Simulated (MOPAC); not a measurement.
# PM7-HH run of C4H11N (SMILES CCCNC)

What is the vertical ionisation energy of C4H11N at PM7-HH? 

The results are computed with MOPAC 23.2.5.

9 further runs of the same task are left out: 9 set aside as unsound or not needed.

## 1. The structure to begin with

C4H11N: 16 atoms, total charge 0, spin state singlet. SMILES: `CCCNC`. Geometry: optimised at PM7-HH. This is a higher conformer, about 8 kJ/mol above the lowest found by a separate search.

Bond lengths: C1–C2 1.530 Å, C2–C3 1.545 Å, C3–N4 1.479 Å, N4–C5 1.479 Å, C1–H6 1.112 Å, C1–H7 1.114 Å, C1–H8 1.112 Å, C2–H9 1.115 Å, C2–H10 1.117 Å, C3–H11 1.117 Å, C3–H12 1.126 Å, N4–H13 1.018 Å, C5–H14 1.120 Å, C5–H15 1.115 Å, C5–H16 1.119 Å. Some angles: C1–C2–C3 112.9°, C2–C3–N4 115.2°, C3–N4–C5 113.5°, C1–C2–H9 109.5°, C1–C2–H10 109.0°, C3–C2–H9 109.3°, C3–C2–H10 108.0°, C2–C1–H6 110.4°, C2–C1–H7 109.8°, C2–C1–H8 110.3°.

## 2. The harmonic vibrations at PM7-HH

input.mop

```
THERMO(200,600,200) FORCE PM7-HH AUX(PRECISION=6) T=10M THREADS=1
PM7-HH frequencies
CCCNC
C      0.499976 1     1.597848 1    -0.581197 1
C      1.373019 1     0.473435 1    -0.019167 1
C      0.666742 1    -0.900834 1    -0.034238 1
N     -0.469118 1    -1.034155 1     0.903146 1
C     -1.790233 1    -0.892294 1     0.254225 1
H     -0.368335 1     1.785912 1     0.087218 1
H      1.095803 1     2.535700 1    -0.658614 1
H      0.126957 1     1.327813 1    -1.593851 1
H      1.673088 1     0.722788 1     1.025553 1
H      2.301502 1     0.391889 1    -0.634648 1
H      0.339212 1    -1.141156 1    -1.074527 1
H      1.406009 1    -1.683378 1     0.297284 1
H     -0.376012 1    -0.383718 1     1.680542 1
H     -1.919234 1    -1.757510 1    -0.445326 1
H     -1.915721 1     0.062914 1    -0.306866 1
H     -2.570642 1    -0.966153 1     1.053389 1
```

Run with:

```
$ mopac input.mop
```

input.out:

```text
MOPAC v23.2.5
PM7-HH CALCULATION RESULTS
[...]
           Empirical Formula: C4 H11 N  =    16 atoms
      MOLECULAR POINT GROUP   :   C1
[...]
 DIPOLE           X         Y         Z       TOTAL
 POINT-CHG.    -0.824    -0.278     0.655     1.088
 HYBRID        -0.742    -0.614    -0.179     0.979
 SUM           -1.565    -0.892     0.476     1.864
          GRADIENT NORM =   0.09307
[...]
          ZERO POINT ENERGY      87.820 KCAL/MOL
[...]
 FREQUENCY            91.10         C  1 -- C  2         +15.6% (544.9%)      0.0%
[...]
 FREQUENCY           100.58         N  4 -- C  5         +12.9% (484.1%)      0.0%
[...]
 FREQUENCY          2778.19         C  2 -- H  9         +49.0% ( 67.9%)     98.0%
[...]
 FREQUENCY          2789.17         N  4 -- H 13         +89.6% ( 94.7%)     99.4%
[...]
 FREQUENCY          2829.69         C  5 -- H 14         +35.0% ( 55.4%)     97.9%
[...]
 FREQUENCY          2853.93         C  1 -- H  6         +33.7% ( 54.3%)     97.9%
[...]
   TEMP. (K)   PARTITION FUNCTION   H.O.F.    ENTHALPY  HEAT CAPACITY ENTROPY
                                   KCAL/MOL   CAL/MOLE    CAL/K/MOL  CAL/K/MOL
 298.00  VIB.     0.3774D+02                  2534.0748    17.1333    15.7183
         ROT.     0.1088D+06                   888.2803     2.9808    26.0264
         INT.     0.4104D+07                  3422.3551    20.1141    41.7447
         TRA.     0.6047D+27                  1480.4672     4.9680    38.7833
         TOT.                       -0.395    4902.8223    25.0821    80.5280
 200.00  VIB.     0.9165D+01                  1162.7340    11.2073    10.2162
         ROT.     0.5980D+05                   596.1613     2.9808    24.8377
[...]
           FORCE CONSTANT IN CARTESIAN COORDINATES (Millidynes/A)
    ATOM   CHEMICAL       X               Y               Z
   NUMBER   SYMBOL  FORCE CONSTANT  FORCE CONSTANT  FORCE CONSTANT
      1       C        6.772146        6.348280        6.324048
      2       C        7.123000        6.541016        6.605587
      3       C        6.403326        6.846099        7.388241
      4       N        4.964810        6.940148        7.675459
      5       C        6.672632        6.745209        6.610992
      6       H        1.231155        1.165228        3.251931
      7       H        1.219458        3.690361        0.709076
      8       H        1.236213        1.755272        2.641873
      9       H        1.226803        1.661362        2.870831
     10       H        1.217041        1.572052        2.956090
[...]
 * JOB ENDED NORMALLY *
[...]
```

Wall time 0.28 s (1 thread of Arm Neoverse V2, shared host).

## 3. The doublet cation: the energy at PM7-HH

run.mop

```
PM7-HH DISP UHF 1SCF DOUBLET CHARGE=1 AUX(PRECISION=6) T=10M THREADS=1
C4H11N charge 1

C      0.499976 +1     1.597848 +1    -0.581197 +1
C      1.373019 +1     0.473435 +1    -0.019167 +1
C      0.666742 +1    -0.900834 +1    -0.034238 +1
N     -0.469118 +1    -1.034155 +1     0.903146 +1
C     -1.790233 +1    -0.892294 +1     0.254225 +1
H     -0.368335 +1     1.785912 +1     0.087218 +1
H      1.095803 +1     2.535700 +1    -0.658614 +1
H      0.126957 +1     1.327813 +1    -1.593851 +1
H      1.673088 +1     0.722788 +1     1.025553 +1
H      2.301502 +1     0.391889 +1    -0.634648 +1
H      0.339212 +1    -1.141156 +1    -1.074527 +1
H      1.406009 +1    -1.683378 +1     0.297284 +1
H     -0.376012 +1    -0.383718 +1     1.680542 +1
H     -1.919234 +1    -1.757510 +1    -0.445326 +1
H     -1.915721 +1     0.062914 +1    -0.306866 +1
H     -2.570642 +1    -0.966153 +1     1.053389 +1
```

Run with:

```
$ mopac run.mop
```

run.out, shortened:

```text
MOPAC v23.2.5
PM7-HH CALCULATION RESULTS
[...]
           Empirical Formula: C4 H11 N  =    16 atoms
      MOLECULAR POINT GROUP   :   C1
[...]
     SCF FIELD WAS ACHIEVED
[...]
                              SUM =        192.74243 KCAL/MOL = FINAL HEAT OF FORMATION
          TOTAL ENERGY            =       -817.81355 EV
          ELECTRONIC ENERGY       =      -3488.19568 EV
          CORE-CORE REPULSION     =       2670.38214 EV
          COSMO AREA              =        127.96 SQUARE ANGSTROMS
          COSMO VOLUME            =        118.76 CUBIC ANGSTROMS
          IONIZATION POTENTIAL    =         16.524414 EV
          ALPHA SOMO LUMO (EV)    =        -16.524 -3.988
          BETA  SOMO LUMO (EV)    =        -16.540 -7.910
          NO. OF ALPHA ELECTRONS  =         16
          NO. OF BETA  ELECTRONS  =         15
          MOLECULAR WEIGHT        =         73.1376         POINT GROUP:  C1
[...]
                             CARTESIAN COORDINATES
   1    C        0.499976000     1.597848000    -0.581197000
[...]
              NET ATOMIC CHARGES AND DIPOLE CONTRIBUTIONS
  ATOM NO.   TYPE          CHARGE      No. of ELECS.   s-Pop       p-Pop
    1          C          -0.446022        4.4460     1.06281     3.38321
    2          C          -0.254863        4.2549     1.07149     3.18338
    3          C          -0.213227        4.2132     1.10044     3.11279
    4          N           0.029506        4.9705     1.57773     3.39276
    5          C          -0.344868        4.3449     1.09330     3.25156
    6          H           0.138969        0.8610     0.86103
    7          H           0.192654        0.8073     0.80735
    8          H           0.163359        0.8366     0.83664
    9          H           0.164354        0.8356     0.83565
   10          H           0.197538        0.8025     0.80246
   11          H           0.197509        0.8025     0.80249
   12          H           0.216520        0.7835     0.78348
[...]
 DIPOLE           X         Y         Z       TOTAL
 POINT-CHG.    -1.766    -1.671     0.915     2.598
 HYBRID        -0.095    -0.148     0.495     0.526
 SUM           -1.861    -1.819     1.410     2.960
[...]
                    (S**2)  =    0.758727
[...]
 * JOB ENDED NORMALLY *
[...]
```

It took 0.04 s on 1 thread of Arm Neoverse V2, shared host.

## 4. Results

Level: PM7-HH.

| quantity | value |
| --- | --- |
| run 2, PM7-HH: heat of formation | -0.4 kcal/mol |
| run 2, PM7-HH: lowest harmonic wavenumber | 91 cm⁻¹ |
| run 2, PM7-HH: highest harmonic wavenumber | 2854 cm⁻¹ |
| run 2, PM7-HH: zero-point energy | 367.4 kJ/mol |
| doublet cation: total energy | -30.05409 Eh |
| doublet cation: HOMO energy (over α and β) | -16.52 eV |
| doublet cation: LUMO energy (over α and β) | -7.91 eV |
| doublet cation: dispersion energy | -3.63 kJ/mol |
| doublet cation: heat of formation | 192.7 kcal/mol |
| doublet cation: ⟨S²⟩ | 0.759 |
| vertical ionisation energy (to the doublet cation) | 8.375 eV |

What this shows: Removing an electron at fixed nuclei costs 8.38 eV (193 kcal/mol). All 42 modes (run 2, PM7-HH) are real, so the shape is a minimum at this level.
